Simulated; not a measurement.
The input, for the program:

```yaml
crystal:
  periodic: [false, false, false]
  atoms:
    - {symbol: Si, position_ang: [0.000000, 0.000000, 0.000000]}
    - {symbol: Li, position_ang: [0.000000, 0.000000, 4.573000]}
basis:
  gaussian: {orbitals: STO-3G}
magnetization: {spin_polarized: false, initial_magnetization: 1}
correlation: {method: ccsd, electrons: outside_noble_gas}
output: {forces: true}
```

```sh
$ dft run in.yaml --threads 1 --pin off --events-out ev --progress --plain --max-ram 2393MiB
```

Log:

```
150 factors; integrals over basis functions are off by at most 5.9e-5 eV
mean field evaluation 1: about -7955.4517 eV, gradient 1.7e1 eV
mean field evaluation 2: about -7955.5464 eV, gradient 1.7e1 eV
mean field evaluation 4: about -7962.6923 eV, gradient 9.7e0 eV
mean field evaluation 8: about -7965.0725 eV, gradient 1.3e0 eV
mean field evaluation 16: about -7965.1987 eV, gradient 4.5e-1 eV
mean field evaluation 32: about -7965.0357 eV, gradient 3.4e0 eV
mean field evaluation 64: about -7964.8290 eV, gradient 3.9e-1 eV
mean field evaluation 96: about -7965.1798 eV, gradient 7.0e-1 eV
mean field evaluation 128: about -7960.3605 eV, gradient 6.0e0 eV
mean field evaluation 160: about -7964.7769 eV, gradient 5.1e-1 eV
...
cycle  29  -2.37092654 eV  change   -4.2e-4 eV  update   8.5e-5
cycle  30  -2.37092493 eV  change    1.6e-6 eV  update   1.4e-5
cycle  31  -2.37092487 eV  change    5.2e-8 eV  update   7.6e-6
cycle  32  -2.37091022 eV  change    1.5e-5 eV  update   3.7e-6
cycle  33  -2.37091306 eV  change   -2.8e-6 eV  update   1.6e-6
cycle  34  -2.37090974 eV  change    3.3e-6 eV  update   1.1e-6
cycle  35  -2.37090839 eV  change    1.3e-6 eV  update   5.0e-7
cycle  36  -2.37090796 eV  change    4.4e-7 eV  update   2.9e-7
cycle  37  -2.37090749 eV  change    4.7e-7 eV  update   1.7e-7
cycle  38  -2.37090752 eV  change   -3.4e-8 eV  update   8.6e-8
WARN: these amplitudes may be one of several solutions (largest doubles amplitude 0.59, level shift 3.18 eV)
the calculation of the forces begins
Total energy: -7967.59823165 eV, -292.8038343812 hartree
Atom 0 at     0.000000     0.000000     0.000000 Å, force    -0.000000     0.000000     0.496057 eV/Å
Atom 1 at     0.000000     0.000000     4.573000 Å, force     0.000000    -0.000000    -0.496057 eV/Å
Dipole moment:    -0.000000    -0.000000    -0.352472 e Å
```

Forces (eV/Å):
```
Si   0.000  0.000  0.496
Li   0.000  0.000 -0.496
```

Ran on 1 thread of Arm Neoverse V1, shared host: 1 s wall, 0.15 GiB peak host memory.
